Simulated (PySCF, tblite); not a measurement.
# C₄H₁₀P+: deprotonation

Aim: compute the deprotonation of C₄H₁₀P+ (`C/C=C\[PH2+]C`).

Computed with tblite 0.8.0 and PySCF 2.14.0 and routines of our own; the level stands in each step. Atoms count from 0.

## (1) The starting structure

15 atoms, charge 1, multiplicity 1; geometry from: start built from the parent or by distance geometry.

## (2) Geometry optimisation with GFN2-xTB

Job settings and geometry (Å):

```
{"job": {"kind": "relax", "xc": "GFN2-xTB", "basis": "xTB"}, "charge": 1, "multiplicity": 1}
C      2.338200    -0.055800    -0.460000
C      1.478700     0.135400     0.750100
C      0.166200     0.116400     0.827600
P     -0.892200    -0.077000    -0.588900
C     -2.544700    -0.004100     0.142400
H      2.959100    -0.925600    -0.348400
H      1.724800    -0.183300    -1.370500
H      2.968000     0.838900    -0.595900
H      2.050800     0.262400     1.699100
H     -0.323100     0.262900     1.804100
H     -0.629800     0.904100    -1.534300
H     -0.614000    -1.330000    -1.195100
H     -3.294300    -0.121900    -0.645900
H     -2.684000    -0.792800     0.862400
H     -2.712600     0.986400     0.609500
```

Command:

```
> OMP_NUM_THREADS=1 python redox_run.py task.json out
```

One launch serves the whole session: the jobs run in the order shown.

The program printed:

```text
step      E/eV     max force
  0    -427.73533    2.273
  1    -427.80750    1.575
  2    -427.84159    0.424
  3    -427.86640    0.467
  4    -427.88134    0.346
  5    -427.88795    0.223
  6    -427.89253    0.160
  7    -427.89654    0.197
  8    -427.89994    0.185
  9    -427.90286    0.118
 10    -427.90505    0.091
 11    -427.90643    0.080
 12    -427.90740    0.074
 13    -427.90835    0.085
 14    -427.90931    0.077
 15    -427.91016    0.080
 16    -427.91084    0.078
 17    -427.91142    0.061
 18    -427.91194    0.059
 19    -427.91237    0.057
 20    -427.91278    0.047
 21    -427.91325    0.055
 22    -427.91377    0.066
 23    -427.91426    0.068
 24    -427.91464    0.053
 25    -427.91496    0.043
 26    -427.91525    0.050
 27    -427.91547    0.035
 28    -427.91559    0.023
 29    -427.91565    0.018
 30    -427.91572    0.026
 31    -427.91578    0.022
 32    -427.91582    0.020
 33    -427.91585    0.016
 34    -427.91590    0.023
 35    -427.91597    0.029
 36    -427.91606    0.030
 37    -427.91616    0.025
 38    -427.91623    0.021
 39    -427.91630    0.023
 40    -427.91636    0.021
 41    -427.91641    0.015
 42    -427.91643    0.011
 43    -427.91644    0.011
 44    -427.91645    0.010
 45    -427.91646    0.006
```

Relaxation path: (not every step is listed)

| step | energy from step 0 (eV) | largest force (eV/Å) |
| --- | --- | --- |
| 0 | 0.0000 | 2.2732 |
| 1 | -0.0722 | 1.5749 |
| 2 | -0.1063 | 0.4243 |
| 3 | -0.1311 | 0.4666 |
| 4 | -0.1460 | 0.3461 |
| 5 | -0.1526 | 0.2230 |
| 6 | -0.1572 | 0.1604 |
| 7 | -0.1612 | 0.1968 |
| 8 | -0.1646 | 0.1848 |
| 11 | -0.1711 | 0.0802 |
| 14 | -0.1740 | 0.0771 |
| 17 | -0.1761 | 0.0612 |
| 20 | -0.1775 | 0.0475 |
| 23 | -0.1789 | 0.0678 |
| 26 | -0.1799 | 0.0496 |
| 29 | -0.1803 | 0.0183 |
| 32 | -0.1805 | 0.0201 |
| 35 | -0.1806 | 0.0289 |
| 38 | -0.1809 | 0.0212 |
| 40 | -0.1810 | 0.0214 |
| 41 | -0.1811 | 0.0153 |
| 42 | -0.1811 | 0.0108 |
| 43 | -0.1811 | 0.0111 |
| 44 | -0.1811 | 0.0105 |
| 45 | -0.1811 | 0.0059 |

Close pairs (by a distance rule), those that changed most:

| bond | before (Å) | after (Å) | change (Å) |
| --- | --- | --- | --- |
| P3–H11 | 1.419 | 1.378 | -0.042 |
| C1–H8 | 1.115 | 1.083 | -0.032 |
| C0–C1 | 1.497 | 1.474 | -0.023 |
| C1–C2 | 1.315 | 1.337 | +0.022 |
| C2–H9 | 1.102 | 1.083 | -0.019 |
| C0–H5 | 1.074 | 1.090 | +0.016 |
| C4–H14 | 1.108 | 1.092 | -0.016 |
| C4–H13 | 1.077 | 1.092 | +0.015 |

The final coordinates are the input of the step that follows.

## (3) Infrared spectrum with GFN2-xTB

Job settings and geometry (Å):

```
{"job": {"kind": "ir", "xc": "GFN2-xTB", "basis": "xTB"}, "charge": 1, "multiplicity": 1}
C      2.322556    -0.049587    -0.468886
C      1.563910     0.128750     0.781915
C      0.231655     0.134451     0.888840
P     -0.878941    -0.077349    -0.489660
C     -2.583618    -0.006226     0.076824
H      2.979641    -0.915371    -0.381016
H      1.668264    -0.178776    -1.333053
H      2.972142     0.810811    -0.632639
H      2.153101     0.265335     1.680131
H     -0.262697     0.270770     1.842724
H     -0.694601     0.880732    -1.462454
H     -0.680420    -1.273996    -1.142566
H     -3.269812    -0.136932    -0.760912
H     -2.757398    -0.797611     0.809258
H     -2.772609     0.960976     0.547670
```

The program printed:

```text
mode    cm-1     km/mol
  1      69.8      0.12
  2     158.4      0.58
  3     163.2      3.32
  4     178.8      1.20
  5     228.8      3.88
  6     321.6      0.67
  7     522.5      3.26
  8     541.6      0.09
  9     697.2     16.40
 10     732.6     49.38
 11     733.9      8.02
 12     803.8      6.43
 13     824.7     72.37
 14     902.1      8.72
 15     930.1    152.65
 16     932.2     17.11
 17     976.8      6.16
 18    1003.4      3.75
 19    1032.2     27.99
 20    1075.8      3.59
 21    1206.2      5.88
 22    1280.1      0.33
 23    1317.1     41.46
 24    1377.4     70.37
 25    1382.8     18.01
 26    1383.9     13.24
 27    1422.5      7.86
 28    1442.4     54.14
 29    1627.2    119.73
 30    2403.5     32.57
 31    2424.7     64.55
 32    2979.1     18.27
 33    2980.4      3.73
 34    2988.3     42.07
 35    2995.9      8.63
 36    3000.9      0.59
 37    3022.1      1.51
 38    3035.0      3.45
 39    3064.5      0.29
ZPE 323.972  H(298)-E 346.438  G(298)-E 242.586 kJ/mol  S 348.32 J/(mol K)
```

Which atoms move in the most intense modes:

```
cm⁻¹  km/mol                                 atoms
 733    49.4  H11 25 %, H10 23 %, H9 20 %, C2 18 %
 825    72.4  C4 32 %, P3 30 %, H13 12 %, H14 12 %
 930   152.7  H12 27 %, P3 16 %, H11 14 %, C4 13 %
1377    70.4    H5 34 %, H7 34 %, C0 18 %, H6 11 %
1442    54.1             H7 31 %, H5 31 %, H6 26 %
1627   119.7                      C1 55 %, C2 38 %
2425    64.5                    H11 52 %, H10 44 %
2988    42.1                               H6 92 %
```

## (4) Geometry optimisation at PBE0-D3(BJ)/def2-SVP

The job, as its differences from that of step 3:

```diff
@@ -1,2 +1,2 @@
-{"job": {"kind": "ir", "xc": "GFN2-xTB", "basis": "xTB"}, "charge": 1, "multiplicity": 1}
+{"job": {"xc": "PBE0", "basis": "def2-SVP", "d3": "d3bj", "grid": 1, "kind": "geom"}, "charge": 1, "multiplicity": 1}
 C      2.322556    -0.049587    -0.468886
```

The program printed:

```text
step   0  E = -498.98979123  max force = 0.022990
step   1  E = -498.99201800  max force = 0.004217
step   2  E = -498.99207103  max force = 0.000222
step   3  E = -498.99207103  max force = 0.000061
optimisation converged
```

Wall time 29 s (1 thread of Intel Xeon at 2.70GHz, shared host).

Relaxation path:

```
step  energy from step 0 (eV)  largest force component (eV/Å)
   0                   0.0000                          1.1822
   1                  -0.0606                          0.2168
   2                  -0.0620                          0.0114
   3                  -0.0620                          0.0031
```

Close pairs (by a distance rule), those that changed most:

| bond | before (Å) | after (Å) | change (Å) |
| --- | --- | --- | --- |
| P3–H11 | 1.378 | 1.413 | +0.035 |
| P3–H10 | 1.378 | 1.413 | +0.035 |
| C1–H8 | 1.083 | 1.097 | +0.014 |
| C0–H5 | 1.090 | 1.103 | +0.012 |
| C0–H7 | 1.090 | 1.103 | +0.012 |
| C2–H9 | 1.083 | 1.095 | +0.012 |
| C0–H6 | 1.092 | 1.100 | +0.009 |
| C4–H12 | 1.091 | 1.099 | +0.009 |

The end geometry stands in the next job.

```
                         at the end point                 value
  point group (found at 0.08 Å tolerance)                    Cs
rotational constants (GHz, main isotopes)  11.027, 1.931, 1.706
```

## (5) Single point (C4H10P+): B3LYP-D3(BJ)/ma-def2-TZVP

Geometry: PBE0-D3(BJ)/def2-SVP.

Job settings and geometry (Å):

```
{"job": {"kind": "sp", "xc": "B3LYP", "basis": "ma-def2-TZVP", "d3": "d3bj", "grid": 2}, "charge": 1, "multiplicity": 1}
C      2.349037    -0.049075    -0.480704
C      1.560114     0.133507     0.758499
C      0.222094     0.143699     0.887679
P     -0.905231    -0.072219    -0.468726
C     -2.608471    -0.016360     0.095074
H      3.018147    -0.919093    -0.374304
H      1.742737    -0.187677    -1.388394
H      3.009958     0.819977    -0.635146
H      2.136692     0.277104     1.680924
H     -0.254693     0.288499     1.862602
H     -0.726620     0.907133    -1.471178
H     -0.692490    -1.292574    -1.147745
H     -3.288559    -0.151222    -0.757977
H     -2.772637    -0.820412     0.827400
H     -2.799910     0.958239     0.567624
```

The program printed:

```text
coarse grid: 12168 points
cycle   1  E = -499.6097921107  dE =  5.670e-01  |g| = 4.499e-01  |ddm| = 2.716e+00
cycle   2  E = -499.5879024163  dE =  2.189e-02  |g| = 5.243e-01  |ddm| = 1.006e+00
cycle   3  E = -499.6586193971  dE = -7.072e-02  |g| = 7.345e-02  |ddm| = 5.212e-01
cycle   4  E = -499.6594251221  dE = -8.057e-04  |g| = 4.856e-02  |ddm| = 6.945e-02
cycle   5  E = -499.6599999109  dE = -5.748e-04  |g| = 7.200e-03  |ddm| = 3.418e-02
cycle   6  E = -499.6600141809  dE = -1.427e-05  |g| = 1.905e-03  |ddm| = 8.442e-03
cycle   7  E = -499.6600150450  dE = -8.641e-07  |g| = 4.051e-04  |ddm| = 1.581e-03
final grid: 110480 points
cycle   8  E = -499.6506908780  dE = -4.492e-05  |g| = 5.555e-03  |ddm| = 9.540e-02
cycle   9  E = -499.6506879606  dE =  2.917e-06  |g| = 6.424e-03  |ddm| = 9.408e-03
cycle  10  E = -499.6506981948  dE = -1.023e-05  |g| = 4.093e-04  |ddm| = 4.873e-03
cycle  11  E = -499.6506982070  dE = -1.226e-08  |g| = 3.764e-04  |ddm| = 5.978e-04
cycle  12  E = -499.6506982429  dE = -3.581e-08  |g| = 5.235e-05  |ddm| = 2.442e-04
cycle  13  E = -499.6506982436  dE = -7.022e-10  |g| = 1.915e-05  |ddm| = 7.158e-05
converged SCF energy = -499.6506982436
```

It took 22 s on 1 thread of Intel Xeon at 2.70GHz, shared host; peak memory 0.7 GiB.

## (6) Optimising the geometry with GFN2-xTB

This step treats C4H9P, `C/C=C\PC`.

Job settings and geometry (Å):

```
{"job": {"kind": "relax", "xc": "GFN2-xTB", "basis": "xTB"}, "charge": 0, "multiplicity": 1}
C      2.365300    -0.055200    -0.486000
C      1.549400     0.142200     0.735500
C      0.239500     0.136100     0.890900
P     -0.907700    -0.057600    -0.489300
C     -2.611700    -0.020200     0.106400
H      3.007100    -0.920800    -0.383100
H      1.743200    -0.181800    -1.399400
H      3.021400     0.829000    -0.630100
H      2.145700     0.270300     1.679700
H     -0.264100     0.285800     1.867900
H     -0.699400    -1.296500    -1.154600
H     -3.297000    -0.157900    -0.758100
H     -2.783800    -0.818100     0.844000
H     -2.792500     0.956300     0.558700
```

The program printed:

```text
step      E/eV     max force
  0    -424.65519    3.104
  1    -424.86974    2.142
  2    -425.02504    0.999
  3    -425.10683    0.865
  4    -425.14140    0.553
  5    -425.16932    0.526
  6    -425.19149    0.485
  7    -425.21054    0.416
  8    -425.22550    0.348
  9    -425.23828    0.284
 10    -425.24795    0.272
 11    -425.25428    0.241
 12    -425.26018    0.182
 13    -425.26507    0.181
 14    -425.26841    0.128
 15    -425.27052    0.104
 16    -425.27202    0.109
 17    -425.27364    0.120
 18    -425.27555    0.117
 19    -425.27733    0.125
 20    -425.27873    0.109
 21    -425.27993    0.079
 22    -425.28108    0.073
 23    -425.28210    0.081
 24    -425.28286    0.066
 25    -425.28335    0.047
 26    -425.28372    0.044
 27    -425.28403    0.046
 28    -425.28427    0.039
 29    -425.28444    0.032
 30    -425.28458    0.032
 31    -425.28470    0.035
 32    -425.28484    0.035
 33    -425.28497    0.026
 34    -425.28510    0.029
 35    -425.28522    0.029
 36    -425.28538    0.037
 37    -425.28561    0.040
 38    -425.28594    0.046
 39    -425.28629    0.044
 40    -425.28654    0.033
 41    -425.28667    0.027
 42    -425.28676    0.028
 43    -425.28684    0.024
 44    -425.28690    0.020
 45    -425.28695    0.021
 46    -425.28701    0.018
 47    -425.28709    0.027
 48    -425.28721    0.033
 49    -425.28733    0.024
 50    -425.28743    0.024
 51    -425.28753    0.023
 52    -425.28764    0.031
 53    -425.28776    0.033
 54    -425.28787    0.025
 55    -425.28794    0.024
 56    -425.28800    0.020
 57    -425.28807    0.021
 58    -425.28814    0.018
 59    -425.28820    0.018
 60    -425.28826    0.019
 61    -425.28832    0.022
 62    -425.28840    0.024
 63    -425.28848    0.020
 64    -425.28855    0.021
 65    -425.28862    0.022
 66    -425.28871    0.027
 67    -425.28880    0.031
 68    -425.28889    0.023
 69    -425.28897    0.025
 70    -425.28904    0.022
 71    -425.28910    0.014
 72    -425.28912    0.011
 73    -425.28914    0.010
```

Along the way: (not every step is listed)

```csv
step,energy from step 0 (eV),largest force (eV/Å)
0,0.0000,3.1043
1,-0.2145,2.1419
2,-0.3698,0.9986
3,-0.4516,0.8651
4,-0.4862,0.5527
5,-0.5141,0.5260
6,-0.5363,0.4849
7,-0.5553,0.4155
8,-0.5703,0.3477
14,-0.6132,0.1282
20,-0.6235,0.1086
26,-0.6285,0.0436
32,-0.6296,0.0349
38,-0.6307,0.0459
44,-0.6317,0.0201
50,-0.6322,0.0244
56,-0.6328,0.0195
62,-0.6332,0.0242
68,-0.6337,0.0232
69,-0.6338,0.0253
70,-0.6338,0.0222
71,-0.6339,0.0145
72,-0.6339,0.0115
73,-0.6339,0.0096
```

Close pairs (by a distance rule), those that changed most:

```csv
bond,before (Å),after (Å),change (Å)
P3–C4,1.806,1.851,+0.046
C1–H8,1.124,1.084,-0.040
C2–H9,1.109,1.084,-0.026
C0–H6,1.112,1.089,-0.023
C4–H11,1.112,1.088,-0.023
C0–H7,1.110,1.089,-0.021
C2–P3,1.805,1.823,+0.018
P3–H10,1.422,1.405,-0.017
```

The final coordinates are the input of the step that follows.

## (7) Infrared spectrum with GFN2-xTB

Job settings and geometry (Å):

```
{"job": {"kind": "ir", "xc": "GFN2-xTB", "basis": "xTB"}, "charge": 0, "multiplicity": 1}
C      2.327808    -0.038009    -0.467649
C      1.500477     0.120404     0.759670
C      0.174312     0.158540     0.773084
P     -0.860163     0.088820    -0.726819
C     -2.508063    -0.033028     0.108202
H      2.829202    -1.006071    -0.463054
H      1.701378     0.030782    -1.355793
H      3.096135     0.732946    -0.508183
H      2.050070     0.188249     1.691672
H     -0.360070     0.296869     1.705635
H     -0.710527    -1.293219    -0.928320
H     -3.257887    -0.308301    -0.631187
H     -2.497400    -0.769968     0.909800
H     -2.769839     0.943434     0.515415
```

The program printed:

```text
mode    cm-1     km/mol
  1      34.9      1.76
  2     120.9      0.65
  3     169.2      0.54
  4     188.2      0.05
  5     254.4      0.82
  6     341.3      0.91
  7     526.6      3.01
  8     671.4     11.14
  9     727.1     22.05
 10     733.2      1.32
 11     750.0     12.05
 12     857.8     30.48
 13     892.6     17.50
 14     903.6      4.38
 15     981.0     11.37
 16     984.9     27.03
 17    1035.9      1.10
 18    1071.0      4.22
 19    1215.2      3.03
 20    1306.6     16.40
 21    1319.9      0.86
 22    1395.2      9.71
 23    1447.6      2.56
 24    1458.4      4.79
 25    1463.9      3.30
 26    1471.5      7.51
 27    1679.7     21.94
 28    2210.6    209.79
 29    2993.7      6.35
 30    2994.7     23.69
 31    2999.3     14.55
 32    3012.8      1.49
 33    3014.6      7.71
 34    3016.1     27.56
 35    3019.8     20.31
 36    3036.6     95.60
ZPE 300.861  H(298)-E 322.884  G(298)-E 219.275 kJ/mol  S 347.51 J/(mol K)
```

Which atoms move in the most intense modes:

| cm⁻¹ | km/mol | atoms |
| --- | --- | --- |
| 727 | 22.1 | C4 25 %, P3 24 %, C2 12 %, H13 11 % |
| 858 | 30.5 | H10 68 %, C2 14 % |
| 985 | 27.0 | H10 41 %, H13 21 %, C4 15 %, H12 13 % |
| 1680 | 21.9 | C1 54 %, C2 40 % |
| 2211 | 209.8 | H10 97 % |
| 2995 | 23.7 | H5 78 %, H7 13 % |
| 3016 | 27.6 | H11 50 %, H7 17 %, H6 16 % |
| 3037 | 95.6 | H8 62 %, H9 18 %, H6 10 % |

## (8) Relaxing the molecule at PBE0-D3(BJ)/def2-SVP

This step treats C₄H₉P, `C/C=C\PC`.

The job, as its differences from that of step 7:

```diff
@@ -1,2 +1,2 @@
-{"job": {"kind": "ir", "xc": "GFN2-xTB", "basis": "xTB"}, "charge": 0, "multiplicity": 1}
+{"job": {"xc": "PBE0", "basis": "def2-SVP", "d3": "d3bj", "grid": 1, "kind": "geom"}, "charge": 0, "multiplicity": 1}
 C      2.327808    -0.038009    -0.467649
```

The program printed:

```text
step   0  E = -498.62924149  max force = 0.011101
step   1  E = -498.63150505  max force = 0.003154
step   2  E = -498.63159285  max force = 0.000323
step   3  E = -498.63167311  max force = 0.001339
step   4  E = -498.63180808  max force = 0.003621
step   5  E = -498.63196471  max force = 0.003320
step   6  E = -498.63236685  max force = 0.001998
step   7  E = -498.63258920  max force = 0.002770
step   8  E = -498.63268170  max force = 0.001186
step   9  E = -498.63271674  max force = 0.000294
step  10  E = -498.63272089  max force = 0.000300
optimisation converged
```

It took 86 s on 1 thread of Intel Xeon at 2.70GHz, shared host.

The steps of the relaxation:

```csv
step,energy from step 0 (eV),largest force component (eV/Å)
0,0.0000,0.5708
1,-0.0616,0.1622
2,-0.0640,0.0166
3,-0.0662,0.0689
4,-0.0698,0.1862
5,-0.0741,0.1707
6,-0.0850,0.1027
7,-0.0911,0.1424
8,-0.0936,0.0610
9,-0.0946,0.0151
10,-0.0947,0.0154
```

Close pairs (by a distance rule), those that changed most:

| bond | before (Å) | after (Å) | change (Å) |
| --- | --- | --- | --- |
| P3–H10 | 1.405 | 1.431 | +0.026 |
| C1–C2 | 1.327 | 1.341 | +0.015 |
| C1–H8 | 1.084 | 1.099 | +0.015 |
| C2–H9 | 1.084 | 1.098 | +0.014 |
| C0–H7 | 1.089 | 1.103 | +0.013 |
| C0–H5 | 1.090 | 1.103 | +0.013 |
| C4–H11 | 1.088 | 1.100 | +0.012 |
| C4–H12 | 1.089 | 1.101 | +0.012 |

The next job starts from the end point, and lists it.

```
                         at the end point                value
  point group (found at 0.08 Å tolerance)                   C1
rotational constants (GHz, main isotopes)  8.930, 2.006, 1.851
                        dipole moment (D)                 1.00
```

## (9) Single point (C4H9P, C/C=C\PC): B3LYP-D3(BJ)/ma-def2-TZVP

Geometry: PBE0-D3(BJ)/def2-SVP.

Job settings and geometry (Å):

```
{"job": {"kind": "sp", "xc": "B3LYP", "basis": "ma-def2-TZVP", "d3": "d3bj", "grid": 2}, "charge": 0, "multiplicity": 1}
C      2.317169     0.183377    -0.428911
C      1.486280    -0.108881     0.774717
C      0.187074    -0.441050     0.803840
P     -0.872216    -0.584591    -0.682801
C     -2.377421     0.315247    -0.073858
H      3.145717    -0.539890    -0.511998
H      1.727593     0.143913    -1.355715
H      2.782684     1.179479    -0.347160
H      2.011256    -0.048234     1.737867
H     -0.276108    -0.627259     1.781589
H     -1.354302    -1.904729    -0.414855
H     -3.218713     0.115636    -0.754359
H     -2.669444     0.029786     0.948111
H     -2.175195     1.396425    -0.094265
```

The program printed:

```text
coarse grid: 11552 points
cycle   1  E = -499.2421889472  dE =  2.042e-01  |g| = 4.549e-01  |ddm| = 2.648e+00
cycle   2  E = -499.2147450575  dE =  2.744e-02  |g| = 5.498e-01  |ddm| = 1.242e+00
cycle   3  E = -499.2952284149  dE = -8.048e-02  |g| = 5.595e-02  |ddm| = 7.549e-01
cycle   4  E = -499.2956829659  dE = -4.546e-04  |g| = 4.028e-02  |ddm| = 1.803e-01
cycle   5  E = -499.2960750609  dE = -3.921e-04  |g| = 1.108e-02  |ddm| = 4.151e-02
cycle   6  E = -499.2961071428  dE = -3.208e-05  |g| = 2.305e-03  |ddm| = 1.905e-02
cycle   7  E = -499.2961084134  dE = -1.271e-06  |g| = 5.325e-04  |ddm| = 3.129e-03
final grid: 105112 points
cycle   8  E = -499.2873814654  dE = -4.405e-05  |g| = 5.348e-03  |ddm| = 1.192e-01
cycle   9  E = -499.2873778409  dE =  3.625e-06  |g| = 6.463e-03  |ddm| = 1.153e-02
cycle  10  E = -499.2873883887  dE = -1.055e-05  |g| = 3.997e-04  |ddm| = 7.043e-03
cycle  11  E = -499.2873884283  dE = -3.961e-08  |g| = 1.869e-04  |ddm| = 1.135e-03
cycle  12  E = -499.2873884377  dE = -9.395e-09  |g| = 4.375e-05  |ddm| = 5.047e-04
converged SCF energy = -499.2873884377
```

Wall time 22 s (1 thread of Intel Xeon at 2.70GHz, shared host); peak memory 0.67 GiB.

## (10) Single point (C4H10P+): B3LYP-D3(BJ)/ma-def2-TZVP in water

Geometry: PBE0-D3(BJ)/def2-SVP.

Job settings and geometry (Å):

```
{"job": {"kind": "sp", "xc": "B3LYP", "basis": "ma-def2-TZVP", "d3": "d3bj", "grid": 2, "solvent": "water"}, "charge": 1, "multiplicity": 1}
C      2.349037    -0.049075    -0.480704
C      1.560114     0.133507     0.758499
C      0.222094     0.143699     0.887679
P     -0.905231    -0.072219    -0.468726
C     -2.608471    -0.016360     0.095074
H      3.018147    -0.919093    -0.374304
H      1.742737    -0.187677    -1.388394
H      3.009958     0.819977    -0.635146
H      2.136692     0.277104     1.680924
H     -0.254693     0.288499     1.862602
H     -0.726620     0.907133    -1.471178
H     -0.692490    -1.292574    -1.147745
H     -3.288559    -0.151222    -0.757977
H     -2.772637    -0.820412     0.827400
H     -2.799910     0.958239     0.567624
```

The program printed:

```text
final grid: 110480 points
cycle   1  E = -499.7406339374  dE = -1.191e-03  |g| = 3.513e-02  |ddm| = 4.056e-01
cycle   2  E = -499.7402225483  dE =  4.114e-04  |g| = 5.389e-02  |ddm| = 7.022e-02
cycle   3  E = -499.7409893539  dE = -7.668e-04  |g| = 7.637e-03  |ddm| = 3.698e-02
cycle   4  E = -499.7410035026  dE = -1.415e-05  |g| = 1.368e-03  |ddm| = 6.587e-03
cycle   5  E = -499.7410038707  dE = -3.681e-07  |g| = 4.288e-04  |ddm| = 1.639e-03
cycle   6  E = -499.7410039097  dE = -3.897e-08  |g| = 1.905e-04  |ddm| = 5.641e-04
cycle   7  E = -499.7410039188  dE = -9.097e-09  |g| = 2.808e-05  |ddm| = 1.553e-04
converged SCF energy = -499.7410039188
```

Run time: 25 s. Hardware: 1 thread of Intel Xeon at 2.70GHz, shared host; peak memory 0.83 GiB.

(Continued in part 2 of 3.)
